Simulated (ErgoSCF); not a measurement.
# HF/3-21G run of C2H6S (ethanethiol)

What is the vertical electron affinity of C2H6S (ethanethiol) at HF/3-21G? 

The calculation is run with ErgoSCF 3.8.

1 further run of the same task is left out (it didn't finish).

## (1) The system as given

C2H6S has 9 atoms, charge 0, and is taken as a singlet. As SMILES, `CCS`. The coordinates come from a PBE0-D4/def2-TZVP relaxation. This is one conformer, not always the lowest.

Bond lengths: C1–C2 1.514 Å, C2–S3 1.813 Å, C1–H4 1.091 Å, C1–H5 1.094 Å, C1–H6 1.093 Å, C2–H7 1.093 Å, C2–H8 1.092 Å, S3–H9 1.343 Å. Some angles: C1–C2–S3 114.1°, C1–C2–H7 110.8°, C1–C2–H8 111.5°, S3–C2–H7 104.0°, S3–C2–H8 109.1°, C2–C1–H4 111.0°, C2–C1–H5 110.6°, C2–C1–H6 111.0°, C2–S3–H9 96.8°, H7–C2–H8 106.9°.

## (2) The energy at HF/3-21G

ergo.in

```
# HF on C2H6S
set_nthreads("env")
molecule_inline
C     -1.28701687     0.66627964    -1.10006627
C      1.20851765    -0.41933023    -0.21724292
S      1.01886474    -2.13949123     2.73904463
H     -2.71168140    -0.81343261    -1.28316183
H     -1.06625907     1.59576033    -2.93359194
H     -1.99974598     2.06838083     0.23731181
H      1.91837437    -1.81498746    -1.56354050
H      2.65313768     1.04396030    -0.05355484
H      0.26580888    -0.18717737     4.17480185
EOF
basis = "3-21G"
scf.output_mulliken_pop = 1
scf.use_diagonalization = 1
tmpdir = "."
scf.max_number_of_iterations = 120
run "HF"
```

The basis set 3-21G is read from a file made from the Basis Set Exchange's data (not shown).

Run with:

```bash
$ ergo ergo.in
```

What it wrote:

```text
[...]
INSC SCF_general constructor, number of basis functions: 43
[...]
INSC Energy   1 =       -275.46482263351
[...]
INDE E_LUMO =          0.19328423874
[...]
INSC Energy  17 =       -474.34480472865  ( diff     -0.000000000011823 )
[...]
RESC CONVERGED after  17 iterations.
RESC FINAL ENERGY:       -474.34480472865
[...]
INSC SCF: dipole_moment_x [atomic units] =      -0.13170466
INSC SCF: dipole_moment_y [atomic units] =       0.71334869
INSC SCF: dipole_moment_z [atomic units] =      -0.41821748
[...]
```

It took 4.2 s on 1 thread of Arm Neoverse N1, shared host; peak memory 0.32 GiB.

## (3) The doublet anion

molecule.xyz

```xyz
9

C     -0.681060     0.352580    -0.582130
C      0.639520    -0.221900    -0.114960
S      0.539160    -1.132170     1.449440
H     -1.434960    -0.430450    -0.679020
H     -0.564240     0.844440    -1.552390
H     -1.058220     1.094540     0.125580
H      1.015160    -0.960450    -0.827390
H      1.403980     0.552440    -0.028340
H      0.140660    -0.099050     2.209210
```

job.ego

```
set_nthreads(1)
scf.max_number_of_iterations = 120
scf.output_mulliken_pop = 1
spin_polarization = 1
tmpdir = "."
scf.use_diagonalization = 1
basis = "3-21G"
charge = -1
molecule "molecule.xyz"
run "HF"
```

The basis set 3-21G is read from a file made from the Basis Set Exchange's data (not shown).

Run with:

```bash
$ ergo job.ego
```

What it wrote:

```text
[...]
INSC SCF_general constructor, number of basis functions: 43
[...]
INSC Energy   1 =       -280.98489049895
[...]
INDE E_LUMO =          0.43989925160
[...]
INSC Energy  33 =       -474.17202495067  ( diff     -0.000000000020464 )
[...]
RESC CONVERGED after  33 iterations.
RESC FINAL ENERGY:       -474.17202495067
RESC FINAL <S2> =          0.76080040002
[...]
INSC SCF: dipole_moment_x [atomic units] =      -0.83380705
INSC SCF: dipole_moment_y [atomic units] =       1.86414931
INSC SCF: dipole_moment_z [atomic units] =      -2.53562662
[...]
```

Wall time 11 s (1 thread of Arm Neoverse N1, shared host); peak memory 0.32 GiB.

## (4) Summary of results

Level: HF/3-21G.

| quantity | value |
| --- | --- |
| singlet C2H6S: total energy | -474.34480 Eh |
| singlet C2H6S: dipole moment | 2.13 D |
| doublet anion: total energy | -474.17202 Eh |
| doublet anion: ⟨S²⟩ | 0.761 |
| vertical electron affinity (to the doublet anion) | -4.702 eV |

What this shows: The anion lies 4.70 eV (108 kcal/mol) above the neutral: the electron isn't bound at this level, and such a value depends on the basis. Without diffuse functions anions come out too high. Hartree–Fock misses the correlation that binds many anions. Mulliken charges (singlet C2H6S) run from -0.73 on C2 to +0.26 on H7.
